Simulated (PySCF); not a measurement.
Species: nitrosyl chloride, ClNO.
Atom-mapped SMILES: `[O:1]=[N:2][Cl:3]`

Cartesian coordinates in Å at the PBE0-D3(BJ)/def2-TZVP level; atoms count from 1:
```xyz
3
ClNO angstrom
O     -0.0962    1.0702    0.4334
N     -0.5784    0.1470    0.0043
Cl     0.6812   -1.2599   -0.4547
```

Computed with PySCF at wB97X-D/pcSseg-2, non-relativistic, on one gas-phase PBE0-D3(BJ)/def2-TZVP geometry that isn't relaxed in the solvent. The solvent is an IEF-PCM continuum (van der Waals radii × 1.2). Only the electrostatic response of the medium enters.

Gas phase at wB97X-D/pcSseg-2: HOMO -10.46 eV, LUMO -1.78 eV, dipole 1.93 D.

What does the continuum do to the energy, the frontier levels and the dipole at wB97X-D/pcSseg-2 in chloroform?

```tsv
solvent	ε	E(solvent) − E(gas) (kcal/mol)	polarisation term (kcal/mol)	distortion of the solute (kcal/mol)	HOMO (eV)	LUMO (eV)	dipole (D)
chloroform	4.711	-1.82	-2.17	0.35	-10.38	-1.61	2.50
```

The polarisation term is half the interaction of the solute with the surface charges that it induces; the rest is the cost of distorting the solute's density. The sum is the electrostatic part of solvation alone.

Which radius a makes the point-dipole formula ΔE = −[(ε − 1)/(2ε + 1)]·μ²/a³ give the value in chloroform, with the gas-phase dipole?

μ = 0.758 au and |ΔE| = 0.00291 Eh give a = 2.19 Å; the farthest nucleus lies 1.49 Å from the centroid of the nuclei. The formula assumes a rigid point dipole at the centre of a sphere.

Give the dipole vector in the frame of the coordinates (D, pointing from negative to positive charge), gas and chloroform.

Gas (-0.90, 1.60, 0.58), solvent (-1.18, 2.07, 0.74). Its length changes by +29 % and its direction by less than 1°.

The pairwise dispersion term of wB97X-D wasn't added to the energies; at a given geometry it leaves orbitals and properties as they are.

Run times: two timed runs behind this (wB97X-D/pcSseg-2 NMR shielding; inputs of 3 atoms) needed 2.7 s of wall time each, on one thread of Arm Neoverse V2. The hosts were shared, so the times are rough.
